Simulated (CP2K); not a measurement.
# C2H6Si (SMILES C[Si]C) at PBE/TZV2P-MOLOPT-PBE-GTH (core potential)

What is the energy change on altering one bond length of C2H6Si at PBE/TZV2P-MOLOPT-PBE-GTH (core potential)? 

Program for the calculation: CP2K 2026.2.

**1. The structure to begin with**

C2H6Si has 9 atoms, charge 0, and is taken as a singlet. As SMILES, `C[Si]C`. The shape is that of a PBE0-D4/def2-TZVP optimisation.

Bond lengths: C1–Si2 1.896 Å, Si2–C3 1.896 Å, C1–H4 1.102 Å, C1–H5 1.091 Å, C1–H6 1.095 Å, C3–H7 1.095 Å, C3–H8 1.091 Å, C3–H9 1.102 Å. Some angles: C1–Si2–C3 97.8°, Si2–C1–H4 105.3°, Si2–C1–H5 113.7°, Si2–C1–H6 114.0°, Si2–C3–H7 113.9°, Si2–C3–H8 113.7°, Si2–C3–H9 105.3°, H4–C1–H5 107.1°, H4–C1–H6 106.4°, H5–C1–H6 109.8°.

**2. A single-point energy at PBE/TZV2P-MOLOPT-PBE-GTH (core potential)**

Input file molecule.inp:

```
&GLOBAL
  PROJECT_NAME molecule
  RUN_TYPE ENERGY
  PRINT_LEVEL MEDIUM
&END GLOBAL

&FORCE_EVAL
  METHOD Quickstep
  &DFT
    BASIS_SET_FILE_NAME BASIS_MOLOPT_UZH
    POTENTIAL_FILE_NAME POTENTIAL_UZH
    CHARGE 0
    MULTIPLICITY 1
    &QS
      METHOD GPW
      EPS_DEFAULT 1.0E-10
    &END QS
    &MGRID
      CUTOFF 400
      REL_CUTOFF 50
      NGRIDS 4
    &END MGRID
    &POISSON
      PERIODIC NONE
      POISSON_SOLVER MULTIPOLE
    &END POISSON
    &SCF
      SCF_GUESS ATOMIC
      EPS_SCF 1.0E-06
      MAX_SCF 30
      &OT ON
        MINIMIZER DIIS
        PRECONDITIONER FULL_SINGLE_INVERSE
      &END OT
      &OUTER_SCF
        EPS_SCF 1.0E-06
        MAX_SCF 5
      &END OUTER_SCF
    &END SCF
    &XC
      &XC_FUNCTIONAL PBE
      &END XC_FUNCTIONAL
    &END XC
    &PRINT
      &MOMENTS
        PERIODIC F
        REFERENCE COM
        MAX_MOMENT 1
      &END MOMENTS
      &MO_CUBES
        NLUMO 5
        NHOMO -1
        WRITE_CUBE F
      &END MO_CUBES
      &HIRSHFELD OFF
      &END HIRSHFELD
    &END PRINT
  &END DFT
  &SUBSYS
    &CELL
      ABC [angstrom] 9.5 10.9 10
      PERIODIC NONE
    &END CELL
    &COORD
      C      4.379000     6.573100     4.196650
      Si     5.803200     5.326100     4.089150
      C      5.508300     4.456400     5.747950
      H      3.475700     6.006200     3.919750
      H      4.466700     7.400800     3.490950
      H      4.202900     6.962500     5.204550
      H      4.450800     4.332800     6.002950
      H      6.024300     3.499200     5.839250
      H      5.935200     5.128800     6.509050
    &END COORD
    &KIND C
      BASIS_SET TZV2P-MOLOPT-PBE-GTH-q4
      POTENTIAL GTH-PBE-q4
    &END KIND
    &KIND Si
      BASIS_SET TZV2P-MOLOPT-PBE-GTH-q4
      POTENTIAL GTH-PBE-q4
    &END KIND
    &KIND H
      BASIS_SET TZV2P-MOLOPT-PBE-GTH-q1
      POTENTIAL GTH-PBE-q1
    &END KIND
  &END SUBSYS
&END FORCE_EVAL
```

Launch:

```sh
$ OMP_NUM_THREADS=1 cp2k.psmp molecule.inp > molecule.out
```

Output:

```text
CP2K| version string:                                       CP2K version 2026.2
[...]
 GLOBAL| Method name                                                        CP2K
[...]
 GLOBAL| Run type                                                         ENERGY
[...]
 DFT| Spin restricted Kohn-Sham (RKS) calculation                            RKS
 DFT| Multiplicity                                                             1
[...]
 DFT| Charge                                                                   0
[...]
 FUNCTIONAL| PBE:
 QS| Method:                                                                 GPW
[...]
 QS| Density cutoff [a.u.]:                                                200.0
[...]
 QS| Relative density cutoff [a.u.]:                                        25.0
[...]
                             - Atoms:                                          9
[...]
                             - Spherical basis functions:                    171
[...]
 Number of electrons:                                                         18
[...]
     1 OT DIIS     0.80E-01    1.1     0.12656180       -16.4886525680 -1.65E+01
[...]
     6 OT DIIS     0.80E-01    1.2     0.00000051       -18.8072687124 -2.06E-10
  *** SCF run converged in     6 steps ***
[...]
  Overlap energy of the core charge distribution:               0.00000165655758
  Self energy of the core charge distribution:                -45.35964950000895
  Core Hamiltonian energy:                                     13.47826276662776
  Hartree energy:                                              19.85093829329472
  Exchange-correlation energy:                                 -6.77682192891272
  Total energy:                                               -18.80726871244160
[...]
                     Mulliken Population Analysis
 #  Atom  Element  Kind  Atomic population                           Net charge
       1     C        1          4.127664                             -0.127664
       2     Si       2          3.708895                              0.291105
       3     C        1          4.127202                             -0.127202
       4     H        3          1.013616                             -0.013616
       5     H        3          0.985181                              0.014819
       6     H        3          1.019203                             -0.019203
       7     H        3          1.018646                             -0.018646
       8     H        3          0.985222                              0.014778
       9     H        3          1.014371                             -0.014371
 # Total charge                             18.000000                 -0.000000
[...]
  Dipole moment [Debye]
    X= -0.1105953E+01 Y=  0.2314208E+00 Z=  0.1117077E+01  Total=      1.5888829
[...]
 HOMO - LUMO gap [eV] :    2.060146
 ENERGY| Total FORCE_EVAL ( QS ) energy [hartree]            -18.807268712441601
[...]
```

It took 45 s on 1 thread of Arm Neoverse V2, shared host; peak memory 0.82 GiB.

**3. The distorted shape at the same level**

Input file molecule.xyz:

```xyz
9

C     -0.655451     0.845610    -1.033597
Si     0.768749    -0.401390    -1.141097
C      0.473849    -1.271090     0.517703
H     -1.558751     0.278710    -1.310497
H     -0.567751     1.673310    -1.739297
H     -0.831551     1.235010    -0.025697
H     -0.583651    -1.394690     0.772703
H      0.989849    -2.228290     0.609003
H      1.028800    -0.397000     1.507100
```

Input file molecule.inp:

```
&global
   project_name molecule
   run_type ENERGY
   print_level MEDIUM
&end global

&force_eval
   method Quickstep
   &dft
      basis_set_file_name BASIS_MOLOPT_UZH
      potential_file_name POTENTIAL_UZH
      charge 0
      multiplicity 1
      &qs
         method GPW
         eps_default 1.0E-10
      &end qs
      &mgrid
         cutoff 400
         rel_cutoff 50
         ngrids 4
      &end mgrid
      ! isolated system
      &poisson
         periodic NONE
         poisson_solver MULTIPOLE
      &end poisson
      ! SCF settings
      &scf
         scf_guess ATOMIC
         eps_scf 1.0E-06
         max_scf 150
         added_mos 5
         &diagonalization
            algorithm STANDARD
         &end diagonalization
         &mixing
            method BROYDEN_MIXING
            alpha 0.3
            nbuffer 8
         &end mixing
      &end scf
      &xc
         &xc_functional PBE
         &end xc_functional
      &end xc
      ! extra output
      &print
         &moments
            periodic F
            reference COM
            max_moment 1
         &end moments
         &mo ON
            energies T
            occupation_numbers T
            ndigits 6
            &each
               qs_scf 0
            &end each
            add_last NUMERIC
         &end mo
         &hirshfeld OFF
         &end hirshfeld
      &end print
   &end dft
   ! structure
   &subsys
      &cell
         abc [angstrom] 9.6 10.9 10.2
         periodic NONE
      &end cell
      &topology
         coord_file_name molecule.xyz
         coord_file_format XYZ
         &center_coordinates
         &end center_coordinates
      &end topology
      &kind C
         basis_set TZV2P-MOLOPT-PBE-GTH-q4
         potential GTH-PBE-q4
      &end kind
      &kind Si
         basis_set TZV2P-MOLOPT-PBE-GTH-q4
         potential GTH-PBE-q4
      &end kind
      &kind H
         basis_set TZV2P-MOLOPT-PBE-GTH-q1
         potential GTH-PBE-q1
      &end kind
   &end subsys
&end force_eval
```

Launch:

```sh
$ OMP_NUM_THREADS=1 cp2k.psmp -i molecule.inp -o molecule.out
```

Output, shortened:

```text
CP2K| version string:                                       CP2K version 2026.2
[...]
 GLOBAL| Method name                                                        CP2K
[...]
 GLOBAL| Run type                                                         ENERGY
[...]
 DFT| Spin restricted Kohn-Sham (RKS) calculation                            RKS
 DFT| Multiplicity                                                             1
[...]
 DFT| Charge                                                                   0
[...]
 FUNCTIONAL| PBE:
 QS| Method:                                                                 GPW
[...]
 QS| Density cutoff [a.u.]:                                                200.0
[...]
 QS| Relative density cutoff [a.u.]:                                        25.0
[...]
                             - Atoms:                                          9
[...]
                             - Spherical basis functions:                    171
[...]
 Number of electrons:                                                         18
[...]
     1 NoMix/Diag. 0.30E+00    1.1     0.79566738       -18.2461428236 -1.82E+01
[...]
    23 Broy./Diag. 0.30E+00    1.4     0.00000063       -18.7744741360  1.14E-06
  *** SCF run converged in    23 steps ***
[...]
  Overlap energy of the core charge distribution:               0.00000142190065
  Self energy of the core charge distribution:                -45.35964950000895
  Core Hamiltonian energy:                                     13.25035512884011
  Hartree energy:                                              20.02426720180517
  Exchange-correlation energy:                                 -6.68944838851793
  Total energy:                                               -18.77447413598093
[...]
                     Mulliken Population Analysis
 #  Atom  Element  Kind  Atomic population                           Net charge
       1     C        1          4.122557                             -0.122557
       2     Si       2          3.708620                              0.291380
       3     C        1          4.165913                             -0.165913
       4     H        3          1.014685                             -0.014685
[...]
  Dipole moment [Debye]
    X= -0.1153066E+01 Y=  0.1372261E+00 Z=  0.1011889E+01  Total=      1.5402315
 ENERGY| Total FORCE_EVAL ( QS ) energy [hartree]            -18.774474135980935
[...]
```

Run time: 32 s. Hardware: 1 thread of Arm Neoverse V2, shared host; peak memory 1.5 GiB.

**4. Results**

Level: PBE/TZV2P-MOLOPT-PBE-GTH (core potential).

| quantity | value |
| --- | --- |
| first shape: total energy | -18.80727 Eh |
| first shape: dipole moment | 1.59 D |
| first shape: HOMO energy | -4.92 eV |
| first shape: LUMO energy | -2.86 eV |
| first shape: HOMO–LUMO gap | 2.06 eV |
| distorted shape: total energy | -18.77447 Eh |
| distorted shape: dipole moment | 1.54 D |
| distorted shape: HOMO energy | -4.97 eV |
| distorted shape: LUMO energy | -2.91 eV |
| distorted shape: HOMO–LUMO gap | 2.07 eV |
| energy change with the C3–H9 bond stretched from 1.102 to 1.432 Å | 0.892 eV |

What this shows: With the C3–H9 bond stretched from 1.102 to 1.432 Å the energy rises by 0.89 eV (86.1 kJ/mol). The first shape isn't relaxed at this level, so the change isn't measured from a minimum.
